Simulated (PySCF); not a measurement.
Atoms are numbered as in `[CH3:1][C:2](=[O:3])[C:4]#[N:5]`; H(Xn) means a hydrogen on atom n.

[PySCF: shielding tensors at HF/pcSseg-2 (GIAO); couplings computed with B3LYP/pcJ-1; PBE0-D3(BJ)/def2-SVP structure; averaged over atoms made equivalent by symmetry, fast rotation or ring inversion; one computed conformer; relativity neglected; isolated molecule]

**Question.** Predict the 2D correlation tables (HSQC, COSY, HMBC).

**Answer.** 

HSQC (one-bond C–H):
```tsv
δH	δC	$^{1}J$(C,H) (Hz)
2.38 (H(C1))	31.3 (C1)	138
```

HMBC (two and three bonds, |J| ≥ 2.5 Hz):
```tsv
δH	δC [abs. J in Hz]
2.38 (H(C1))	184.7 (C2) [6.4], 120.9 (C4) [2.5]
```

No COSY cross peaks are expected.

Referencing at the same level of theory: TMS for $^{1}$H (31.68 ppm) and $^{13}$C (191.47 ppm).

Shifts are as computed, not scaled to solution data. Of 1211 compounds with measured shifts, 218 miss one by over three times the rms of a fit or turn the order of signals round; such compounds aren't used in these exercises.

Wall times with 8 atoms in the input: HF/pcSseg-2 NMR shielding, 13 s; B3LYP/pcJ-1 indirect spin-spin coupling, 26 s. They ran on one thread of Arm Neoverse N1. The times give a sense of scale, and aren't a controlled comparison. The hosts were shared with other jobs.
